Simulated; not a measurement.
Program: an electronic-structure code.

input.yaml

```yaml
crystal:
  periodic: [false, false, false]
  atoms:
    - { symbol: B, position_ang: [0.181088, -0.186815, 0.383838] }
    - { symbol: H, position_ang: [0.301821, -0.571859, 1.555221] }
    - { symbol: F, position_ang: [1.253359, -0.167209, -0.370466] }
    - { symbol: Cl, position_ang: [-1.320791, 0.193575, -0.501151] }
magnetization:
  spin_polarized: true
  initial_magnetization: 1
basis:
  gaussian: { orbitals: def2-SVP }
hamiltonian:
  xc: b3lyp
md:
  timestep: 0.5
  n_steps: 25
  ensemble: nve
  temperature: 700.0
  initial_velocities: maxwell_boltzmann
  seed: 933189
```

Command:

```bash
$ dft run input.yaml --threads 1 --pin off --max-ram 2048MiB --backend cpu --events-out ev --progress --plain --runs-dir out
```

Question: What does the program answer?

Answer: The program refused the input.

```
Error: a molecule whose nuclei and cores have a total charge of 32 cannot have a net charge of 0 together with 1 unpaired electrons
```

The B3LYP/def2-SVP dynamics run behind this (4 atoms in its input) lasted 0.03 s of wall time on one thread of Intel Xeon 6975P-C (Granite Rapids). The host was shared, so the time is rough. The program was a development build.
